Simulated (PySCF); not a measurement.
Gas-phase reaction: 2 Al(CH3)2F + 2 C3H4 (allene) = 2 AlH(CH3)2 + 2 CF + C4H6 (cyclic)

Energies from PySCF, thermal terms from the rigid-rotor harmonic-oscillator model, ideal gas at 1 bar. † marks an energy on the PBE0/def2-TZVP geometry and frequencies; other levels use their own. 6-31G* has spherical d functions here. Open shells (unrestricted): CF (multiplicity 2, electronic degeneracy 4); the rest are closed-shell singlets. Spin-orbit splitting is ignored; it lowers the true energy and changes the entropy of CF. Methyl groups turn as free rotors in Al(CH3)2F, AlH(CH3)2. Al(CH3)2F, AlH(CH3)2: computed as isolated molecules; such fragments, hydroxides, amides, oligomers or adducts are transient or little studied in the gas. The harmonic model lacks anharmonicity and excited electronic states, which grow with temperature; levels with a mode under 35 cm⁻¹ are left out.

ΔH° and ΔS° at 298 K: BLYP/def2-TZVP† 1193 kJ, 158 J/K; HF/6-31G* 981 kJ, 162 J/K; PBE0/def2-QZVP† 1173 kJ, 158 J/K; r2SCAN/def2-TZVP† 1196 kJ, 158 J/K; ωB97M-V/def2-TZVP† 1168 kJ, 158 J/K.

With the heat capacities included, give log10 K (1 bar) at 500, 1000, 1400, 1600, 2500 K from BLYP/def2-TZVP†, HF/6-31G*, PBE0/def2-QZVP†, r2SCAN/def2-TZVP†, ωB97M-V/def2-TZVP†.


| T (K) | BLYP/def2-TZVP† | HF/6-31G* | PBE0/def2-QZVP† | r2SCAN/def2-TZVP† | ωB97M-V/def2-TZVP† |
|---|---|---|---|---|---|
| 500 | -116.4 | -94.1 | -114.3 | -116.7 | -113.8 |
| 1000 | -54.2 | -42.9 | -53.2 | -54.3 | -52.9 |
| 1400 | -36.4 | -28.3 | -35.7 | -36.5 | -35.5 |
| 1600 | -30.9 | -23.7 | -30.2 | -31.0 | -30.0 |
| 2500 | -16.9 | -12.2 | -16.5 | -16.9 | -16.4 |
